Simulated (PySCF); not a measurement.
**SiNH4 (SMILES [NH][SiH3]): UCCSD(T)/STO-3G**

What is the vertical ionisation energy of SiNH4 at UCCSD(T)/STO-3G? The job is set up through a Python script.

The calculation is run with PySCF 2.14.0.

7 further runs of the same task are left out: 7 set aside as unsound or not needed.

## 1. Starting point

The species is SiNH4 (6 atoms), meant as a doublet with charge 0. SMILES: `[NH][SiH3]`. Geometry: relaxed at PBE0-D4/def2-TZVP.

Bond lengths: N1–Si2 1.753 Å, N1–H3 1.023 Å, Si2–H4 1.491 Å, Si2–H5 1.491 Å, Si2–H6 1.481 Å. Angles: N1–Si2–H4 110.8°, N1–Si2–H5 109.1°, N1–Si2–H6 109.3°, Si2–N1–H3 111.9°, H4–Si2–H5 108.6°, H4–Si2–H6 109.5°, H5–Si2–H6 109.5°.

## 2. The energy at UCCSD(T)/STO-3G

The input, run.py:

```python
# [NH][SiH3]
from pyscf import gto, scf, cc

mol = gto.Mole()
mol.atom = [
    ('N', (0.592100, -0.835200, 0.909500)),
    ('Si', (-0.203700, 0.347600, -0.110000)),
    ('H', (0.922800, -1.640700, 0.372700)),
    ('H', (-1.310600, -0.282300, -0.885500)),
    ('H', (0.789500, 0.911800, -1.068900)),
    ('H', (-0.748100, 1.434800, 0.736200)),
]
mol.verbose = 4
mol.spin = 1
mol.basis = 'sto-3g'
mol.max_memory = 1860
mol.build()

mf = scf.UHF(mol)
mf.conv_tol = 1e-10
mf.kernel()
if not mf.converged:
    mf = mf.newton().run(mf.mo_coeff, mf.mo_occ)

mycc = cc.CCSD(mf, frozen=6)
mycc.kernel()
e_t = mycc.ccsd_t()
energy = mycc.e_tot + e_t
print('Final energy', energy)
```

Launch:

```bash
$ OMP_NUM_THREADS=1 python run.py
```

Standard output:

```text
PySCF version 2.14.0

[INPUT] num. atoms = 6
[INPUT] num. electrons = 25
[INPUT] charge = 0
[INPUT] spin (= nelec alpha-beta = 2S) = 1
[INPUT] symmetry False subgroup None
[INPUT] Mole.unit = angstrom
[INPUT] Symbol           X                Y                Z      unit          X                Y                Z       unit  Magmom
[INPUT]  1 N      0.592100000000  -0.835200000000   0.909500000000 AA    1.118906838355  -1.578299259237   1.718705910292 Bohr   0.0
[INPUT]  2 Si    -0.203700000000   0.347600000000  -0.110000000000 AA   -0.384937211574   0.656868800899  -0.207869873702 Bohr   0.0
[INPUT]  3 H      0.922800000000  -1.640700000000   0.372700000000 AA    1.743839267749  -3.100473652574   0.704300926625 Bohr   0.0
[INPUT]  4 H     -1.310600000000  -0.282300000000  -0.885500000000 AA   -2.476675058855  -0.533469684965  -1.673352483302 Bohr   0.0
[INPUT]  5 H      0.789500000000   0.911800000000  -1.068900000000 AA    1.491938775344   1.723052280378  -2.019928254548 Bohr   0.0
[INPUT]  6 H     -0.748100000000   1.434800000000   0.736200000000 AA   -1.413704113787   2.711379043526   1.391216372905 Bohr   0.0

nuclear repulsion = 56.6744251402679
number of shells = 12
number of NR pGTOs = 54
number of NR cGTOs = 18
basis = sto-3g
ecp = {}

[... 77 lines left out ...]
converged SCF energy = -341.626066674145  <S^2> = 0.75882792  2S+1 = 2.0088085
[... 12 lines left out ...]
Init t2, MP2 energy = -0.0685345701731243
[... 17 lines left out ...]
UCCSD converged
[... 2 lines left out ...]
Final energy -341.72649484108143
```

It took 0.95 s on 1 thread of Arm Neoverse V1, shared host; peak memory 0.1 GiB.

## 3. The singlet cation at the same level

The input, geometry.xyz:

```xyz
6

N      0.592100    -0.835200     0.909500
Si    -0.203700     0.347600    -0.110000
H      0.922800    -1.640700     0.372700
H     -1.310600    -0.282300    -0.885500
H      0.789500     0.911800    -1.068900
H     -0.748100     1.434800     0.736200
```

The input, calc.py:

```python
from pyscf import gto, cc

system = gto.M(
    atom='geometry.xyz',
    verbose=3,
    basis='sto-3g',
    charge=1,
    spin=0,
    max_memory=1860,
)

mf = system.RHF()
mf.conv_tol = 1e-10
mf.kernel()
if not mf.converged:
    mf = mf.newton().run(mf.mo_coeff, mf.mo_occ)

mycc = cc.CCSD(mf, frozen=6)
mycc.kernel()
e_t = mycc.ccsd_t()
etot = mycc.e_tot + e_t
print('E = %.10f Eh' % etot)
```

Launch:

```bash
$ OMP_NUM_THREADS=1 python calc.py
```

Standard output:

```text
converged SCF energy = -341.30181062563
E(CCSD) = -341.4246004252004  E_corr = -0.1227897995707695
CCSD(T) correction = -0.00302908105635981
E = -341.4276295063 Eh
```

Run time: 1.1 s. Hardware: 1 thread of Arm Neoverse V1, shared host; peak memory 0.12 GiB.

## 4. Outcome

At UCCSD(T)/STO-3G, 6 core orbitals frozen:

| quantity | value |
| --- | --- |
| doublet SiNH4: total energy | -341.72649 Eh |
| doublet SiNH4: dipole moment (Hartree–Fock density) | 1.58 D |
| doublet SiNH4: HOMO energy (Hartree–Fock orbitals) (highest over α and β) | -8.28 eV |
| doublet SiNH4: LUMO energy (Hartree–Fock orbitals) (lowest over α and β) | 8.35 eV |
| doublet SiNH4: correlation energy (6 core orbitals frozen) | -100.4 mEh |
| doublet SiNH4: (T) correction | -0.90 mEh |
| doublet SiNH4: ⟨S²⟩ of the reference determinant | 0.759 |
| doublet SiNH4: T1 diagnostic | 0.008 |
| singlet cation: total energy | -341.42763 Eh |
| singlet cation: HOMO energy (Hartree–Fock orbitals) | -17.97 eV |
| singlet cation: LUMO energy (Hartree–Fock orbitals) | -6.54 eV |
| singlet cation: HOMO–LUMO gap (Hartree–Fock orbitals) | 11.43 eV |
| singlet cation: correlation energy (6 core orbitals frozen) | -125.8 mEh |
| singlet cation: (T) correction | -3.03 mEh |
| singlet cation: T1 diagnostic | 0.036 |
| vertical ionisation energy (to the singlet cation) | 8.133 eV |

What this shows: Removing an electron at fixed nuclei costs 8.13 eV (188 kcal/mol). Only the singlet of the ionised species was computed; a triplet could lie lower. In a minimal basis such a difference can be off by several eV, whatever the method. Mulliken charges (doublet SiNH4) of the mean-field density run from -0.42 on N1 to +0.76 on Si2. The triples (doublet SiNH4) make up 0.9 % of the correlation energy. The T1 diagnostic (singlet cation) of 0.036 is above the customary mark for such species, so a single reference may not serve.
